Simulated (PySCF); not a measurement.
# One shape, several levels: C3HNO (SMILES N#CC=C=O)

Aim: a comparison of 6 runs (HF/STO-3G, HF/3-21G, B3LYP/6-31G*, B2PLYP/def2-SVPD, wB97M-V/def2-SVPD, SCS-MP2/def2-SVPD) of C3HNO. 

The results are computed with PySCF 2.14.0.

1 further run of the same task is left out (set aside as unsound or not needed).

### Step 1. The structure to begin with

C3HNO: 6 atoms, total charge 0, spin state singlet. As SMILES, `N#CC=C=O`. The C2–C3 distance was set to 1.827 Å, away from the relaxed value.

Bond lengths: N1–C2 1.145 Å, C3–C4 1.304 Å, C4–O5 1.154 Å, C3–H6 1.078 Å. Angles: C3–C4–O5 179.7°, C4–C3–H6 121.3°. A long bond or contact: C2–C3 1.827 Å.

### Step 2. The energy at HF/STO-3G (run 1)

The input, run.py:

```python
from pyscf import gto

system = gto.Mole()
system.atom = '''
N      0.609588    -4.919507     1.570190
C      0.554502    -2.814749     1.069791
C      0.532147     0.558830     0.336012
C     -1.079978     1.524574    -1.257008
O     -2.510426     2.368791    -2.669900
H      1.904504     1.724980     1.289568
'''
system.spin = 0
system.basis = 'sto-3g'
system.unit = 'bohr'
system.max_memory = 1860
system.verbose = 4
system.charge = 0
system.build()

hf = system.RHF()
hf.conv_tol = 1e-10
hf.kernel()
if not hf.converged:
    hf = hf.newton().run(hf.mo_coeff, hf.mo_occ)

e_tot = hf.e_tot
print('Final energy', e_tot)
```

On the command line:

```bash
$ OMP_NUM_THREADS=1 python run.py
```

Log:

```text
PySCF version 2.14.0

[... 62 lines left out ...]
converged SCF energy = -240.206261468833
Final energy -240.2062614688326
```

It took 0.6 s on 1 thread of Arm Neoverse V2, shared host; peak memory 0.12 GiB.

### Step 3. The energy at HF/3-21G (run 2)

The input, job.py:

```python
from pyscf import gto

mol = gto.M(
    atom='''
N      0.322580    -2.603291     0.830909
C      0.293430    -1.489501     0.566109
C      0.281600     0.295720     0.177810
C     -0.571500     0.806770    -0.665180
O     -1.328460     1.253510    -1.412850
H      1.007820     0.912820     0.682410
''',
    spin=0,
    verbose=3,
    basis='3-21g',
    max_memory=1860,
)

calc0 = mol.RHF()
calc0.conv_tol = 1e-10
calc0.kernel()
if not calc0.converged:
    calc0 = calc0.newton().run(calc0.mo_coeff, calc0.mo_occ)

energy = calc0.e_tot
print(f'total energy: {energy:.8f} hartree')
```

On the command line:

```bash
$ OMP_NUM_THREADS=1 python job.py
```

Log:

```text
converged SCF energy = -242.021109652534
total energy: -242.02110965 hartree
```

Wall time 0.66 s (1 thread of Arm Neoverse V2, shared host); peak memory 0.12 GiB.

Runs 3 to 5 aren't shown in full; the table further down has their settings and results.

### Step 4. The energy at SCS-MP2/def2-SVPD (run 6)

The input, job.py:

```python
from pyscf import gto, scf, mp

mol = gto.Mole()
mol.atom = '''
N    0.322580  -2.603291   0.830909
C    0.293430  -1.489501   0.566109
C    0.281600   0.295720   0.177810
C   -0.571500   0.806770  -0.665180
O   -1.328460   1.253510  -1.412850
H    1.007820   0.912820   0.682410
'''
mol.basis = 'def2-svpd'
mol.max_memory = 1860
mol.verbose = 3
mol.build()

mf = scf.RHF(mol)
mf.conv_tol = 1e-10
mf.kernel()
if not mf.converged:
    mf = mf.newton().run(mf.mo_coeff, mf.mo_occ)

pt = mp.MP2(mf, frozen=5).run()
energy = mf.e_tot + 1.2 * pt.e_corr_os + pt.e_corr_ss / 3
print('E(%s) = %.9f' % ('SCS-MP2', energy))
```

On the command line:

```bash
$ OMP_NUM_THREADS=1 python job.py
```

Log:

```text
converged SCF energy = -243.205706535317
E(RMP2) = -243.937580048173  E_corr = -0.731873512856265
E(SCS-RMP2) = -243.915302515422  E_corr = -0.709595980104764
E(SCS-MP2) = -243.915302515
```

Wall time 2.9 s (1 thread of Arm Neoverse V2, shared host); peak memory 0.32 GiB.

### Step 5. Overview of the runs

| run | level | integration grid | frozen core orbitals | energy (Eh) | dipole moment (D) of the reference | HOMO energy (eV) | LUMO energy (eV) | wall time |
| --- | --- | --- | --- | --- | --- | --- | --- | --- |
| 1 | HF/STO-3G | – | – | -240.206261 | 3.43 | -8.65 | 4.76 | 0.6 s |
| 2 | HF/3-21G | – | – | -242.021110 | 3.68 | -10.99 | 1.39 | 0.66 s |
| 3 | B3LYP/6-31G* (spherical functions) | 5 | – | -244.769071 | 3.43 | -7.71 | -3.03 | 12 s |
| 4 | B2PLYP/def2-SVPD | 5 | 5 | -244.385552 | 3.64 | -9.48 | -1.60 | 21 s |
| 5 | wB97M-V/def2-SVPD | 5 | – | -244.532771 | 3.57 | -10.58 | -0.87 | 94 s |
| 6 | SCS-MP2/def2-SVPD | – | 5 | -243.915303 | 3.82 | -11.39 | 1.07 | 2.9 s |

### Step 6. What came out

| quantity | value |
| --- | --- |
| run 6: total energy | -243.91530 Eh |
| run 6: dipole moment (Hartree–Fock density) | 3.82 D |
| run 6: HOMO energy (Hartree–Fock orbitals) | -11.39 eV |
| run 6: LUMO energy (Hartree–Fock orbitals) | 1.07 eV |
| run 6: HOMO–LUMO gap (Hartree–Fock orbitals) | 12.46 eV |
| run 6: correlation energy (5 core orbitals frozen) | -709.6 mEh |

In words: Over runs 1, 2, 3, 4, 5 the dipole moment (its size) runs from 3.43 D (B3LYP/6-31G*) to 3.68 D (HF/3-21G). The two ends differ in method and basis. Over runs 1, 2, 3, 4, 5 the HOMO–LUMO gap runs from 4.68 eV (B3LYP/6-31G*) to 13.41 eV (HF/STO-3G). Totals of different functionals can't be ranked against each other. In run 1 the basis is minimal, so the values are rough. All runs together took 2.2 min, the longest 94 s.
